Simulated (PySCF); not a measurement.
Gas-phase reaction: 4 CH3OH + C4H8 (1-butene) = 4 CH2OH + 4 CH3

Computed with PySCF and rigid-rotor harmonic-oscillator thermochemistry at 1 bar. 'Table' is the NASA 1993 thermochemical table (part measured, part estimated). † marks an energy on the PBE0/def2-TZVP geometry and frequencies. MP2 and CCSD(T) freeze the core. Open shells (unrestricted): CH2OH (multiplicity 2), CH3 (multiplicity 2); the rest are closed-shell singlets. MP2 isn't extrapolated to the basis-set limit. CCSD(T) isn't extrapolated to the basis-set limit. The table's entry may be an old estimate for CH2OH (not checked at source).

CCSD(T)/def2-SVP† gives ΔH°(298 K) = 1283.7 kJ.

Question: What does MP2/def2-SVP† give, and where does the table lie?

Answer: MP2/def2-SVP†: 1329.3 kJ. Table: 1356.3 kJ.
